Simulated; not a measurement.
Hematite (α-Fe2O3) was calculated with LDA (PAW).

Settings: plane-wave cutoff 520 eV, 8×8×8 k mesh, Fermi–Dirac smearing 0.01 eV, spin-polarised with opposed moments, scalar-relativistic PAW data made under PBE.

Shape and atoms are relaxed at each volume. The run started from high-spin moments but ended in a low-spin metallic state with about 1.1 μB per Fe at zero pressure. Real hematite is a high-spin insulator at ambient pressure, so the curve below describes the collapsed low-spin state.

Pressure at four volumes; x = ln(V/8.198 Å³). One pressure is withheld.

| V (Å³/atom) | x | P (GPa) |
|---|---|---|
| 7.870 | -0.0408 | 12.82 |
| 8.198 | 0.0000 | 0.00 |
| 8.362 | 0.0198 | -5.22 |
| 8.526 | 0.0392 | ? |

Pass a parabola P(x) through the three rows shown, estimate the bulk modulus and its pressure derivative near zero pressure, and predict the withheld pressure.

Slopes between the rows: (0.00 − (12.82))/(0.0000 − (-0.0408)) = -314.22 and (-5.22 − (0.00))/(0.0198 − (0.0000)) = -263.64 GPa. Their difference over the span 0.0606 is c = 50.58/0.0606 = 834.7 GPa, so P(x) = 12.82 + (-314.22)(x − (-0.0408)) + 834.7 (x − (-0.0408))(x − (0.0000)). At the middle row B = −dP/dx = −[-314.22 + 834.7 × 0.0408] = 280.2 GPa, and B′ = dB/dP = 2c/B = 6.0. At x = 0.0392 the parabola gives -9.70 GPa; the run gives -9.74 GPa. The Birch–Murnaghan fit to the energies at all volumes has B0 = 279 GPa and B′ = 5.9.

Measured, for comparison: bulk modulus 204 GPa (300 K, copied from a table, unchecked, no zero-point or thermal correction, our sources range from 204 to 231; as tabulated in BurnMan's mineral tables). The measured value belongs to the high-spin phase and the computed one to the low-spin state, so the two aren't like for like.

Note: the low-spin state reached in this run has no gap, although one is measured for real, high-spin hematite; the bulk modulus comes from volumes at which shape and atoms were relaxed.

The program is a code for electronic structure.
